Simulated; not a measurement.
The same path of FH + H4Si (7 atoms, charge 0, multiplicity 1) was run twice with different band settings. Lost on the way: Si1–H2, F6–H7. Made: Si1–F6, H2–H7.

These are results of RKS CAM-B3LYP-D4/def2-SVP, not measurements.

Relaxed end points:

```xyz
7
Properties=species:S:1:pos:R:3
Si 0.273 0.000 -0.110
H 0.271 0.000 1.383
H 1.692 0.000 -0.558
H -0.403 1.223 -0.608
H -0.403 -1.223 -0.608
F -2.417 0.000 1.234
H -1.780 0.000 1.907
```

```xyz
7
Properties=species:S:1:pos:R:3
Si -0.230 0.000 -0.746
H -0.608 0.000 3.464
H 1.122 0.000 -0.134
H -0.431 1.219 -1.567
H -0.431 -1.219 -1.567
F -1.331 0.000 0.450
H -0.856 0.000 2.741
```

Common settings: movable images 5; climbing image yes; optimiser quadratic models (default); start path through a guess of the saddle point; force threshold 0.03 eV/Å; iteration limit 60; end points relaxed.

| run | spring |
| --- | --- |
| 1 | 5.0 eV/Å² |
| 2 | 50.0 eV/Å² |

What does each run give, and how far can it be trusted?

Run 1: converged after 12 iterations, highest image 1.384 eV above the first end. Neighbouring images differ by up to 1.4 eV, so the band resolves the path poorly. A vibrational analysis at the climbing image gives 2 clearly imaginary modes (1210i, 116i cm⁻¹): a point of higher order, so a lower path passes nearby.
Run 2: converged after 10 iterations, highest image 1.383 eV above the first end. Neighbouring images differ by up to 1.4 eV, so the band resolves the path poorly. Another band between the same ends (5 images) ends at a top of the same energy, where a vibrational analysis finds 2 clearly imaginary modes.
The orbitals stay closed-shell, which can raise the energy where a bond breaks towards radicals; this wasn't checked here.

Wall times: CAM-B3LYP-D4/def2-SVP relaxation (2 runs, 7 atoms), 10 to 23 s each; CAM-B3LYP-D4/def2-SVP vibrational analysis, 39 s; CAM-B3LYP-D4/def2-SVP path search (2 runs, 7 atoms), 70 to 83 s each. They ran on one thread of Arm Neoverse V1. Launch command: `dft run input.yaml --threads 1 --pin off --max-ram 2048MiB --backend cpu --events-out ev --progress --plain --runs-dir out`. Each time covers all that its run computed. The hosts were shared with other jobs. The program was a development build.
